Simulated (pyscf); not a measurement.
`[NH2][Si]([OH])([OH])[OH]` + `[FH]` → `[OH][Si]([OH])([OH])[F]` + `[NH3]` (four-centre exchange; singlet surface; N–Si, F–H broken, F–Si, H–N formed). Optimised with ωB97X-D3(BJ)/def2-SVP in PySCF. Energies in kJ/mol from the separated reactants.

```tsv
level	barrier	reaction energy
ωB97X-D3(BJ)/def2-TZVP	-13.0	-85.7
PBE/def2-TZVP	-27.1	-89.9
B3LYP-D3(BJ)/def2-TZVP	-14.8	-91.0
M06-2X/def2-TZVP	(withheld)	(withheld)
ωB97M-D3(BJ)/def2-TZVP	-13.4	-88.7
HF/def2-TZVP	(withheld)	-102.3
```

What belongs in the gaps?


- M06-2X/def2-TZVP, barrier: -4.7
- M06-2X/def2-TZVP, reaction energy: -88.2
- HF/def2-TZVP, barrier: 49.6

On the reactant side the descent ends in a bound adduct, 55.3 kJ/mol under the separated species and 42.3 kJ/mol under the saddle at ωB97X-D3(BJ)/def2-TZVP. On the product side the descent ends in an adduct with a N–Si contact, 10.1 kJ/mol over the separated species and 62.6 kJ/mol under the saddle at ωB97X-D3(BJ)/def2-TZVP. At ωB97X-D3(BJ)/def2-TZVP, PBE, B3LYP-D3(BJ), M06-2X, ωB97M-D3(BJ) the saddle lies under the separated reactants, which points to a path from their complex (located at ωB97X-D3(BJ) alone). What is counted as broken (N–Si) persists as a longer contact in the product adduct; parting that adduct is a step of its own. This is the saddle that the search found; another between the same sides may lie lower.
